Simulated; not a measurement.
Input for the program: U-PBE/cc-pVTZ on C2H4 (SMILES C=C), a point of a bond scan (R = 1.788 Å).

Input:
```yaml
crystal:
  periodic: [false, false, false]
  atoms:
    - {symbol: C, position_ang: [-0.66203009, -0.00497945, -0.01848744]}
    - {symbol: C, position_ang: [1.12545115, 0.00846507, 0.03142865]}
    - {symbol: H, position_ang: [-1.23918624, 0.91176517, -0.00780313]}
    - {symbol: H, position_ang: [-1.22384631, -0.93029085, -0.06097800]}
    - {symbol: H, position_ang: [1.70260730, -0.90827956, 0.02074434]}
    - {symbol: H, position_ang: [1.68726737, 0.93377646, 0.07391921]}
basis:
  gaussian:
    orbitals: cc-pVTZ
hamiltonian:
  xc: {name: PBE}
magnetization: {spin_polarized: true, initial_magnetization: 0}
```

The head of its log:

```
WARN dft: RAYON_NUM_THREADS=1 ignored (pool sized by the plan → 1); use --threads N
Functional definition: PBE
integrals: 0.02 GiB planned
568 factors; their error is unknown
mean field: 0.31 GiB planned
mean field evaluation 1: about -2129.0088 eV, gradient 2.8e1 eV
mean field evaluation 2: about -2126.6441 eV, gradient 3.4e1 eV
```

**Question.** Give the final energy of this run.

**Answer.** -78.3934 hartree.
